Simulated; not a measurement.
Trial structure: Formaldehyde (intended: SMILES C=O), all coordinates scaled by 1.25.

```xyz
4

C      0.0005    -0.0016    -0.0005
O      1.4595    -0.3070     0.0070
H     -0.9706    -0.9792    -0.0134
H     -0.4894     1.2879     0.0069
```
Charge 0, spin multiplicity 1.

Q: Does this structure survive relaxation with Hartree-Fock/def2-TZVP, restricted, and what comes out?

A: After 8 energy evaluations the energy has fallen by 111.8 kcal/mol and the intended bonds are there. Against the start: Newly counted as bonds: C1–H3 (1.38 → 1.09 Å), C1–H4 (1.38 → 1.09 Å). The end point (C2v): minimum.

Final geometry:
```xyz
4

C     -0.0044     0.0010     0.0000
O      1.1475    -0.2426     0.0048
H     -0.7633    -0.7865    -0.0105
H     -0.3797     1.0282     0.0057
```

Bonds are judged by distance (1.2 times the sum of covalent radii, 1.32 for bridging hydrogen, 1.5 where pieces are held stiffly; atoms across a flat four-ring of two O, N, S or halogen bridges, and doubly bridged s-block atoms, are not joined).
